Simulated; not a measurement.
The C1–N2 bond of CH5N (SMILES CN) is stretched (multiplicity 1, the rest rigid).
Geometry at rest (charge 0, multiplicity 1):
```xyz
7

C     -0.70006     0.06749     0.07139
N      0.73677    -0.04892    -0.17490
H     -1.23299    -0.63141    -0.57540
H     -1.03026     1.07211    -0.19788
H     -1.01405    -0.12459     1.10674
H      1.06624    -0.97835     0.05639
H      1.25404     0.59974     0.40611
```

Cores are frozen in the correlated methods.

Codes used: the program with Gaussian orbitals. Each number belongs to the level named beside it.

FIC-MRCISD+Q on CASSCF(2,2)/cc-pVTZ, total energies (hartree):

```csv
R (Å),CASSCF,MRCISD,weight c² of the reference
1.462,-95.271308,-95.648379,0.90408
2.559,-95.153375,-95.513265,0.90172
4.680,-95.141324,-95.495889,0.90333
```

Q: Add the Davidson correction (E_MRCISD − E_CASSCF)(1 − c²)/c² and give the energies above the first point at the three levels.

A: 
Corrections (hartree): -0.040004, -0.039227, -0.037944. Above the first point (kcal/mol):
- R = 2.559 Å: CASSCF 74.0, MRCISD 84.8, with the correction 85.3
- R = 4.680 Å: CASSCF 81.6, MRCISD 95.7, with the correction 97.0
